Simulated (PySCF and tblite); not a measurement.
Results of a calculation; reference values are marked as such.
C5H8, numbered as in [CH:1]#[C:2][CH2:3][CH2:4][CH3:5].

Free energies: B3LYP-D3(BJ)/def2-TZVP (IEF-PCM, chloroform) on PBE0-D3(BJ)/def2-SVP structures plus GFN2-xTB thermal terms, symmetry and mirror images included. Conformers within 3 kcal/mol (GFN2-xTB free energy) were kept, 8 at most. Programs: PySCF with density fitting and tblite.

Rotational constants are equilibrium values for the commonest isotopes; dipoles come from the energy level named and are polarised by its solvent model.

Torsions listed: C2–C3–C4–C5. Of a mirror pair one member is shown.

```tsv
conformer	shape	symmetry	weight %
1	63°	C1 (pair)	63.2
2	180°	Cs	36.8
```

Sets of constants, in random order:

```csv
set,A (MHz),B (MHz),C (MHz),abs μa (D),abs μb (D),abs μc (D)
P,10046,3133,2615,0.94,0.53,0.04
Q,23696,2221,2110,1.10,0.17,0.00
```

**Question.** Match each set to its conformer.

**Answer.** P is conformer 1, Q is conformer 2.

The run behind this (13 atoms in its input) needed 72 s of wall time on one thread of Arm Neoverse V1. The host was shared with other jobs, which can slow a run.
